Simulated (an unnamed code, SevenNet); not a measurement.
## Al2CdS4 (I-4, No. 82): properties by level of theory

```
level (code)           lattice parameter a (Å)  lattice parameter c (Å)
---------------------  -----------------------  -----------------------
SevenNet-0 (SevenNet)                    5.625                        ?
PBE (unnamed code)                             5.635                        ?
PBE-D4 (unnamed code)                          5.522                   10.109
```

Task: Some entries are withheld; supply them.

Result: 
- SevenNet-0 (SevenNet), lattice parameter c (Å): 10.338
- PBE (unnamed code), lattice parameter c (Å): 10.272

The unnamed code's density-functional and Hartree–Fock values are scalar-relativistic unless marked +SOC, with PAW data made under PBE.

Computed values are for the static lattice.
